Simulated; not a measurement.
# C3H3NO (isoxazole): entropy by statistical mechanics

A singlet with charge 0, relaxed at PBE0-D4/def2-TZVP:

```xyz
8

C    -0.4486    0.3239    0.5505
C     0.9304    0.0042    0.5654
N     1.3198   -0.5317   -0.5558
O     0.2018   -0.5824   -1.3504
C    -0.8335   -0.0737   -0.6830
H    -1.0467    0.7719    1.3252
H     1.6525    0.1469    1.3562
H    -1.7757   -0.0591   -1.2080
```

Harmonic wavenumbers in cm⁻¹: 618, 662, 790, 885, 919, 928, 932, 951, 1052, 1141, 1171, 1261, 1418, 1489, 1622, 3259, 3278, 3304.

Masses in u: C 12.011, N 14.007, O 15.999, H 1.008. Take T = 298.15 K, p = 1 bar, R = 8.3145 J/(mol K), kT/hc = 207.22 cm⁻¹, rigid rotor and harmonic oscillator.

Task: Compute the standard molar entropy.

Result: 
1. Translation (Sackur–Tetrode): S = R[3/2 ln M + 5/2 ln T − 1.1517] with M = 69.063 gives 161.7 J/(mol K).
2. Rotation: principal moments 50.782, 51.775, 102.556 u Å² give A, B, C = 0.332, 0.3256, 0.1644 cm⁻¹; the symmetry number is σ = 1; q = (√π/σ)√((kT/hc)³/ABC) = 39661; S = R(ln q + 3/2) = 100.5.
3. Vibration: with u = ν̃/207.22, each mode gives R[u/(eᵘ − 1) − ln(1 − e⁻ᵘ)]; the sum is 7.8, most from 618 cm⁻¹ (1.8), 662 cm⁻¹ (1.5), 790 cm⁻¹ (0.9).
4. Electronic: R ln 1 = 0.0, from the spin multiplicity alone.
5. Sum: 161.7 + 100.5 + 7.8 + 0.0 = 270.0 J/(mol K).

No measured value is set beside it here.

Cost: the run behind this (8 atoms in its input) took 3.6 min of wall time on one thread of Intel Xeon at 2.3 GHz. The command was `dft run run.yaml --threads 1 --pin off --max-ram 2610MiB --events-out events.jsonl --progress --plain --runs-dir runs`. The host was shared, and the program was a development build.
